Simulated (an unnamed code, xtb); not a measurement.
PBE against CCSD(T) for H3Si, multiplicity 2. Each level is taken at its own relaxed geometries (xtb for GFN2-xTB; the unnamed code for the rest; where no basis is named, def2-TZVP; correlated levels with the program's default frozen cores; DFT functionals carry a dispersion term only where D3 is named; B3LYP without a tag has the VWN-RPA local term).

The structure compared is the lowest at CCSD(T) among those that both levels reach and that pass the checks made (modes over 15 cm⁻¹, clear bonding, no singlet with degenerate open orbitals and, where defined, T1 under 0.022 for singlets or 0.03 for open shells and <S²> within 0.1 of the pure value). Its geometry at CCSD(T):

```xyz
4

Si     0.0039    -0.0034     0.3354
H     -0.6061     1.2776    -0.0917
H      1.4065    -0.1131    -0.1294
H     -0.8043    -1.1610    -0.1143
```
Charge 0, spin multiplicity 2.

```tsv
quantity	GFN2-xTB	B3LYP/6-31G*	HF	PBE	CAM-B3LYP	MP2/6-31G*	CCSD(T)	PBE − CCSD(T)
mean Si–H bond (Å)	1.449	1.489	1.476	1.496	1.479	1.483	1.482	+0.014
highest mode (cm⁻¹)	2388	2253	2322	2181	2262	2337	2268	-87
harmonic zero-point energy (kcal/mol)	13.09	13.36	14.09	12.87	13.47	13.90	13.47	-0.60
```

The ab initio and DFT runs are unrestricted. Only some starts were tried; other isomers or loose complexes may lie lower. Modes are matched by rank, not by symmetry. 

CCSD(T) is a level with limits of its own, so these are differences from it and not errors. Differences are taken before rounding.
Like structures have the same bonds, angles within 12° and torsions within 30°; open shells and d-metal species must also agree within 0.045 Å and 12 % in the top mode, and such a diatomic may not be both longer by over 0.015 Å and stiffer by over 3 % at one level, to screen out the grossest mismatches of electronic state.
GFN2-xTB: This xTB method has no spin polarisation; the multiplicity only sets the occupations.
Bonds are judged by distance (1.2 times the sum of covalent radii, 1.32 for bridging hydrogen, 1.5 where pieces are held stiffly; atoms across a flat four-ring of two O, N, S or halogen bridges, and doubly bridged s-block atoms, are not joined).
